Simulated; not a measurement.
Input for the program: R-wB97X-V/def2-TZVPPD on NH3 (SMILES N) with ghost functions. Files ending in .json are basis or fitting sets from the Basis Set Exchange.

Input:
```yaml
crystal:
  periodic: [false, false, false]
  atoms:
    - {symbol: N, position_ang: [0.49795289, -0.02044772, 0.16661701]}
    - {symbol: H, position_ang: [-0.03699486, 0.56946930, -0.46040895]}
    - {symbol: H, position_ang: [0.69134597, -0.88317748, -0.32899564]}
    - {symbol: H, position_ang: [-0.09862455, -0.24790276, 0.95762319]}
basis:
  gaussian:
    orbitals: def2-TZVPPD.json
    ghost_atoms:
      - {symbol: C, position_ang: [-0.34221006, 1.16481644, 3.31257389]}
      - {symbol: O, position_ang: [-0.46723114, -0.23106522, 3.11918844]}
      - {symbol: C, position_ang: [0.69899959, -0.93017674, 3.50976685]}
      - {symbol: H, position_ang: [0.47807355, 1.57428269, 2.71180037]}
      - {symbol: H, position_ang: [-0.16401729, 1.40204158, 4.36882432]}
      - {symbol: H, position_ang: [-1.28042721, 1.62094433, 2.99977973]}
      - {symbol: H, position_ang: [1.56534744, -0.61403474, 2.91731768]}
      - {symbol: H, position_ang: [0.51396744, -1.98997870, 3.34029652]}
      - {symbol: H, position_ang: [0.91660564, -0.77081953, 4.57324192]}
hamiltonian:
  xc: {name: wB97X-V}
scf: {lower_state_search: off}
```

The head of its log:

```
WARN dft: RAYON_NUM_THREADS=1 ignored (pool sized by the plan → 1); use --threads N
Functional definition: wB97X-V
these checks for a lower state are left out or cut short: stability, starts, cluster_reference, orbital_swaps, neighbouring_geometries, increment
integrals: 0.27 GiB planned
1162 factors; their error is unknown
integrals: 0.31 GiB planned
416 factors; integrals over basis functions are off by at most 2.5e-5 eV
mean field: 1.65 GiB planned
mean field evaluation 1: about -1535.8274 eV, gradient 4.3e1 eV
mean field evaluation 2: about -1536.3271 eV, gradient 3.9e1 eV
```

Question: Give the final energy of this run.

Answer: -56.5640 hartree.
